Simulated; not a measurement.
## Relaxing TlSn3

The calculation used an electronic-structure code, DFT PBE, scalar-relativistic, plane waves, PAW.

The start puts TlSn3 on the BiF3 (D0_3) structure type (Fm-3m, No. 225), with Tl in place of Bi, Sn in place of F, at a guessed volume.

The final relaxation ran on this input, with the default PAW datasets:

```yaml
crystal:
  lattice:
    - [0.0, 3.8473244617, 3.8473244617]
    - [3.8473244617, 0.0, 3.8473244617]
    - [3.8473244617, 3.8473244617, 0.0]
  atoms:
    - { symbol: Tl, position: [0.0, 0.0, 0.0] }
    - { symbol: Sn, position: [0.5, 0.5, 0.5] }
    - { symbol: Sn, position: [0.25, 0.25, 0.25] }
    - { symbol: Sn, position: [0.75, 0.75, 0.75] }
basis:
  ecutwfc: 420
kpoints:
  mp_grid: { grid: [10, 10, 10] }
hamiltonian:
  xc: pbe
scf:
  occupations: { method: gaussian, width: 0.1 }
output:
  forces: true
  stress: true
  eigenvalues: true
relax:
  adjacent_minimum: "off"
  f_tol: 0.01
  max_steps: 80
  cell: { stress_tol: 0.05 }
```

Launched as:

```bash
dft run input.yaml --threads 1 --pin off --max-ram 2560MiB --backend cpu --events-out ev --progress --plain --runs-dir out
```

The run took 29 s on 1 thread of Arm Neoverse V1, on a shared host, peak memory 0.48 GiB.

End of the output:

```
SCF converged after 5 iterations
Free energy (F): -29516.485049 eV
Harris-Foulkes:  -29516.485049 eV  (|F-HF|=1.09e-11)
Internal energy: -29516.473964 eV  (E = F + TS)
E sigma→0 (E₀):  -29516.479506 eV
Entropy (-TS):   -0.011086 eV (-2.771 meV/atom)
Fermi energy:    10.310098 eV
--- Per-component energies (eV) ---
  E_band       = -260.518223
  E_kinetic    = 890.294431
  E_local      = -3442.606155  (includes V_loc(G=0)·N_el)
  E_nonlocal   = 218.884987
  E_hartree    = 1916.960938
  E_xc         = -1378.748666
  E_vxc        = -430.178427  (∫ρ·V_xc dr)
  E_paw        = -22568.303725  (= ΣΔE_a)
  E_vpaw       = -1330.834957  (= ΣTr[D̂ρ^β])
  E_aug_tail   = 0.000031  (compensation charges beyond the density's cutoff)
  E_ewald      = -5152.955805
  E_smearing   = -0.011086  (= −TS)
  E_closure    =  0.000000  (closes the sum)
  Σ components = -29516.485049   (vs F -29516.485049, Δ=0.00e0)
--- Forces (eV/Å), atoms counted from 1 ---
  atom   1  Tl     0.00000000     0.00000000     0.00000000
  atom   2  Sn     0.00000000     0.00000000     0.00000000
  atom   3  Sn     0.00000000     0.00000000     0.00000000
  atom   4  Sn     0.00000000     0.00000000     0.00000000
  max |Σ_I F_I| component: 3.47e-18 eV/Å
--- Stress (GPa, compression-positive) ---
       -0.002463       0.000000       0.000000
        0.000000      -0.002463       0.000000
        0.000000       0.000000      -0.002463
  P = ⅓ Tr σ = -0.0025 GPa (-0.025 kbar)
--- Relaxed structure (1 steps of the walk, 1 accepted, 1 SCFs on fresh bases) ---
  F+E_penalty+E_count = -29516.48504930 eV   max|allowed force component| = 2.602e-18 eV/Å   (the final SCF, on the basis selected at the relaxed cell)
  cell:  # Å, volume = 113.8955 Å³
    - [0.0, 3.847324, 3.847324]
    - [3.847324, 0.0, 3.847324]
    - [3.847324, 3.847324, 0.0]
  atoms:
    - { symbol: Tl, position: [0.0, 0.0, 0.0] }
    - { symbol: Sn, position: [0.5, 0.5, 0.5] }
    - { symbol: Sn, position: [0.25, 0.25, 0.25] }
    - { symbol: Sn, position: [0.750000, 0.750000, 0.750000] }
```

Total energies depend on the potentials used, so only differences within one code and one set of settings carry meaning.

The result has space group Fm-3m (No. 225). Tl is coordinated by 8 Sn at 3.33 Å and 6 Sn at 3.85 Å; Sn on Wyckoff site b (1 atom of the primitive cell) is coordinated by 8 Sn at 3.33 Å and 6 Tl at 3.85 Å; around Sn on Wyckoff site c (2 atoms of the primitive cell) lie 4 Sn at 3.33 Å, 4 Tl at 3.33 Å and 6 Sn at 3.85 Å.

Against the elements it lies at 0.08 eV/atom. Energies over the elements count from the elements' standard structures at the same level, with no empirical corrections.

For metals, differences of a few meV/atom aren't resolved. Spin–orbit coupling is left out.

Symmetry constrained the relaxation, so the result can be a saddle point.